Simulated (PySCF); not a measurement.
# C4H3FS: a tour of settings, part 2 of 2

PySCF 2.14.0. Atoms count from 0. The steps go on from the part before.

### Step 5. Ultraviolet spectrum: WP04/cc-pVDZ in benzene

What the job is given:

```
{"job": {"kind": "uv", "xc": "WP04", "basis": "cc-pVDZ", "solvent": "benzene", "nstates": 12, "ntriplets": 2, "tda": true}, "charge": 0, "multiplicity": 1}
F     -1.674837    -1.487649     0.375554
C     -0.771735    -0.524268     0.137481
C      0.620387    -0.772001     0.134046
C      1.317309     0.360807    -0.130435
S      0.291761     1.718918    -0.373857
C     -1.111461     0.765670    -0.118277
H      1.052631    -1.737548     0.317857
H      2.379117     0.484362    -0.198078
H     -2.089611     1.197701    -0.169470
```

Level: TDA WP04/cc-pVDZ, vertical, IEF-PCM benzene (non-equilibrium linear response), core orbitals frozen in the response.

What it wrote:

```text
coarse grid: 8920 points
cycle   1  E = -661.4099096234  dE =  1.063e+00  |g| = 7.074e-01  |ddm| = 6.858e+00
cycle   2  E = -661.3303684759  dE =  7.954e-02  |g| = 9.831e-01  |ddm| = 2.700e+00
cycle   3  E = -661.5028141675  dE = -1.724e-01  |g| = 9.875e-02  |ddm| = 1.501e+00
cycle   4  E = -661.5048297940  dE = -2.016e-03  |g| = 3.897e-02  |ddm| = 2.504e-01
cycle   5  E = -661.5051380999  dE = -3.083e-04  |g| = 1.728e-02  |ddm| = 7.938e-02
cycle   6  E = -661.5052159104  dE = -7.781e-05  |g| = 4.810e-03  |ddm| = 3.483e-02
cycle   7  E = -661.5052216838  dE = -5.773e-06  |g| = 1.717e-03  |ddm| = 9.527e-03
final grid: 84304 points
cycle   8  E = -661.5198945446  dE = -2.586e-05  |g| = 9.166e-03  |ddm| = 6.747e-02
cycle   9  E = -661.5198536678  dE =  4.088e-05  |g| = 1.551e-02  |ddm| = 4.126e-02
cycle  10  E = -661.5199161083  dE = -6.244e-05  |g| = 1.282e-03  |ddm| = 2.640e-02
cycle  11  E = -661.5199165126  dE = -4.043e-07  |g| = 4.947e-04  |ddm| = 2.828e-03
cycle  12  E = -661.5199165771  dE = -6.452e-08  |g| = 9.452e-05  |ddm| = 8.805e-04
cycle  13  E = -661.5199165784  dE = -1.283e-09  |g| = 4.948e-05  |ddm| = 1.944e-04
cycle  14  E = -661.5199165790  dE = -5.675e-10  |g| = 1.422e-05  |ddm| = 8.803e-05
converged SCF energy = -661.5199165790

Static polarisability (au): isotropic 55.843, principal 25.345 67.323 74.861

Singlet excitations
state   eV       nm        f      main configurations
  1   5.7847    214.3   0.13368   H->L 0.63, H-1->L 0.22, H->L+2 0.08
  2   6.1543    201.5   0.00059   H->L+1 0.99
  3   6.2025    199.9   0.15031   H-1->L 0.61, H->L 0.27
  4   6.5662    188.8   0.00008   H-1->L+1 0.99
  5   7.6878    161.3   0.00360   H->L+3 0.91
  6   7.8459    158.0   0.00758   H-2->L 0.88
  7   8.0220    154.6   0.20693   H->L+2 0.56, H-1->L+2 0.14, H-3->L 0.14
  8   8.0489    154.0   0.00087   H->L+4 0.91
  9   8.1842    151.5   0.20482   H-1->L+2 0.67, H-3->L 0.14
 10   8.2855    149.6   0.00009   H-1->L+3 0.83
 11   8.3940    147.7   0.00039   H-4->L 0.86
 12   8.6527    143.3   0.00083   H-1->L+4 0.87

Triplet excitations (Tamm-Dancoff, eV): 3.6942 4.5106
```

Wall time 21 s (1 thread of Intel Xeon at 2.50GHz, shared host); peak memory 0.56 GiB.

Frontier orbitals and where they lie:

```
orbital      eV                      atoms
 HOMO−3  -11.52  S4 32 %, C3 20 %, C5 14 %
 HOMO−2  -11.06  S4 57 %, F0 11 %, C3 10 %
 HOMO−1   -8.41   S4 42 %, C2 33 %, C3 8 %
   HOMO   -7.93  C5 33 %, C3 26 %, C1 22 %
   LUMO   -2.50  C3 30 %, C5 23 %, S4 19 %
 LUMO+1   -1.04  S4 59 %, C5 14 %, C3 13 %
 LUMO+2   -0.26  C1 35 %, C2 30 %, C5 16 %
```

With each of the 12 states as a Gaussian band of 0.4 eV half-width at 1/e, the curve within the window shown has maxima at 205 nm (ε 8,800), 153 nm (ε 16,000) L/(mol cm). Beyond the last state computed it falls off for lack of states. The curve at chosen wavelengths:

```
 nm  ε (L/mol/cm)
138           266
142          2076
146          7651
150         14581
154         15833
158         10674
162          4817
166          1558
170           390
174           115
178           208
182           698
186          1816
190          3605
194          5688
198          7465
202          8522
206          8787
210          8374
214          7421
218          6090
222          4599
226          3185
230          2025
234          1187
238           644
```

Further results of this job:

```
           property  computed
  dipole moment (D)      1.47
polarisability (Å³)      8.28
 HOMO–LUMO gap (eV)      5.43
      −ε(HOMO) (eV)      7.93
```

### Step 6. Spin-spin couplings: OPBE/cc-pVDZ

Same as in step 5 but for these lines:

```diff
@@ -1,2 +1,2 @@
-{"job": {"kind": "uv", "xc": "WP04", "basis": "cc-pVDZ", "solvent": "benzene", "nstates": 12, "ntriplets": 2, "tda": true}, "charge": 0, "multiplicity": 1}
+{"job": {"kind": "j", "xc": "OPBE", "basis": "cc-pVDZ", "scf": {"level_shift": 0.1}}, "charge": 0, "multiplicity": 1}
 F     -1.674837    -1.487649     0.375554
```

Method: OPBE/cc-pVDZ indirect spin-spin coupling, non-relativistic, gas phase.

What it wrote:

```text
final grid: 84304 points
cycle   1  E = -652.0868452026  dE =  9.719e-01  |g| = 4.676e-01  |ddm| = 6.081e+00
cycle   2  E = -652.0641655201  dE =  2.268e-02  |g| = 6.183e-01  |ddm| = 1.661e+00
cycle   3  E = -652.1281951626  dE = -6.403e-02  |g| = 7.210e-02  |ddm| = 7.830e-01
cycle   4  E = -652.1294025862  dE = -1.207e-03  |g| = 2.772e-02  |ddm| = 1.605e-01
cycle   5  E = -652.1295851791  dE = -1.826e-04  |g| = 5.703e-03  |ddm| = 5.062e-02
cycle   6  E = -652.1295920338  dE = -6.855e-06  |g| = 2.594e-03  |ddm| = 1.537e-02
cycle   7  E = -652.1295936840  dE = -1.650e-06  |g| = 8.137e-04  |ddm| = 4.510e-03
cycle   8  E = -652.1295938403  dE = -1.563e-07  |g| = 1.434e-04  |ddm| = 1.442e-03
cycle   9  E = -652.1295938438  dE = -3.504e-09  |g| = 7.736e-05  |ddm| = 2.907e-04
cycle  10  E = -652.1295938453  dE = -1.508e-09  |g| = 1.322e-05  |ddm| = 1.178e-04
cycle  11  E = -652.1295938454  dE = -4.525e-11  |g| = 7.853e-06  |ddm| = 3.001e-05
level shift removed, Fock matrix diagonalised once more
converged SCF energy = -652.1295938454

Indirect spin-spin couplings (Hz)
  i      j    bonds     total        FC       PSO       DSO        SD
  0 F    1 C    1   -224.484  -226.768    -2.630     1.052     3.863
  0 F    2 C    2     17.530    26.133    -9.916    -0.108     1.421
  0 F    3 C    3      4.806     8.194    -1.557    -0.355    -1.477
  0 F    4 S    3    -11.666    -3.056    -9.441    -0.104     0.936
  0 F    5 C    2     17.653    25.752   -13.611    -0.124     5.636
  0 F    6 H    3     -3.027    -0.926    -1.392    -0.297    -0.412
  0 F    7 H    4      1.000     2.591    -0.049    -1.563     0.020
  0 F    8 H    3     -3.172    -0.318    -1.877    -0.420    -0.558
  1 C    2 C    1     86.644    89.933    -4.165     0.338     0.539
  1 C    3 C    2      6.030     6.167     0.201     0.056    -0.395
  1 C    4 S    2      2.166     0.511     0.872     0.005     0.779
  1 C    5 C    1     94.193    98.428    -6.248     0.344     1.669
  1 C    6 H    2     -0.700     0.034    -0.587    -0.177     0.030
  1 C    7 H    3      9.526     9.692     0.301    -0.458    -0.010
  1 C    8 H    2     -1.706    -0.516    -0.874    -0.275    -0.040
  2 C    3 C    1     82.135    86.798    -6.393     0.267     1.463
  2 C    4 S    2     -0.264    -0.036    -0.712    -0.006     0.491
  2 C    5 C    2      7.979     8.523    -0.126     0.014    -0.432
  2 C    6 H    1    155.668   154.143     0.112     1.034     0.379
  2 C    7 H    2      2.192     3.350    -0.740    -0.418     0.001
  2 C    8 H    3      4.506     4.838     0.237    -0.546    -0.022
  3 C    4 S    1    -12.761    -8.179    -5.043     0.046     0.415
  3 C    5 C    2      2.905     2.531    -1.014     0.017     1.370
  3 C    6 H    2      4.321     5.503    -0.800    -0.378    -0.004
  3 C    7 H    1    165.681   164.390    -0.244     1.015     0.520
  3 C    8 H    3      4.421     4.850     0.075    -0.569     0.065
  4 S    5 C    1    -12.322    -8.496    -4.165     0.048     0.292
  4 S    6 H    3      1.609     1.716    -0.029    -0.152     0.074
  4 S    7 H    2      6.618     7.787    -1.029    -0.085    -0.055
  4 S    8 H    2      6.786     7.605    -0.735    -0.085    -0.000
  5 C    6 H    3      4.727     4.984     0.318    -0.530    -0.045
  5 C    7 H    3      1.345     1.774     0.080    -0.566     0.057
  5 C    8 H    1    168.497   167.076    -0.188     1.106     0.503
  6 H    7 H    3      2.914     3.320     0.594    -0.892    -0.108
  6 H    8 H    4      0.263     1.068     1.394    -2.179    -0.020
  7 H    8 H    4      1.551     2.498     1.291    -2.327     0.089
```

It took 39 s on 1 thread of Intel Xeon at 2.50GHz, shared host; peak memory 0.47 GiB.

The basis is not made for couplings: without tight functions at the nuclei these values are rough.

Key values: J(F0,C1) -224.5 Hz, J(C5,H8) 168.5 Hz, J(C3,H7) 165.7 Hz.

### Step 7. Run by run: spin-spin couplings

Couplings (Hz), with basis size and wall time:

```
                            run   F0–C1  C3–H7  C5–H8  C2–H6  C1–C5  C1–C2  C2–C3  functions  time
BLYP/IGLO-II in dichloromethane  -372.5  187.0  185.0  168.0   87.7   73.3   72.0        163  38 s
                   OPBE/cc-pVDZ  -224.5  165.7  168.5  155.7   94.2   86.6   82.1        103  39 s
```

### Step 8. What came out

The summary covers parts 1 to 2.

```
                                    quantity                                            value
largest coupling of the table (BLYP/IGLO-II)                         1J(F,C) F0–C1, -372.5 Hz
      13C shifts against TMS (PBE0/pcSseg-1)                   168.0, 133.2, 122.3, 112.1 ppm
       1H shifts against TMS (PBE0/pcSseg-1)                             7.09, 7.01, 6.66 ppm
    19F shifts against CFCl3 (PBE0/pcSseg-1)                                       -137.4 ppm
      33S shifts against CS2 (PBE0/pcSseg-1)                                          181 ppm
               lowest singlet (WP04/cc-pVDZ)                      5.78 eV (214 nm), f = 0.134
    brightest single state of those computed                      state 7, 8.02 eV, f = 0.207
                              lowest triplet                                          3.69 eV
     range of J(F0,C1), mean over like pairs                              -372.5 to -224.5 Hz
               property runs in this session  5, of which 1 failed and 0 gave unsound results
```

What this shows: Single values in the summary come from the first run of each kind that ended normally (BLYP/IGLO-II; PBE0/pcSseg-1; WP04/cc-pVDZ), which need not be the best level. Of the pairs tabulated at BLYP/IGLO-II, F0–C1 couples most strongly (-372.5 Hz; Fermi contact -378.6 Hz). At PBE0/pcSseg-1: The widest tensor belongs to S4: span 282 ppm, with a paramagnetic part of -734 ppm. NICS(1)zz of -26 ppm above the planar ring from C1 marks a diatropic (aromatic) ring current. The first singlet state (HOMO→LUMO 0.63, HOMO−1→LUMO 0.22) lies at 5.78 eV and is bright; of the 12 states computed, the strongest absorption comes from state 7 at 8.02 eV. The lowest triplet lies 2.09 eV below the lowest singlet. The basis of WP04/cc-pVDZ has no diffuse functions, so Rydberg states are missing and the high states are unreliable. The coupling F0–C1, as a mean over pairs of its kind, runs from -372.5 Hz (BLYP/IGLO-II in dichloromethane) to -224.5 Hz (OPBE/cc-pVDZ). Couplings from bases without tight functions are rough.
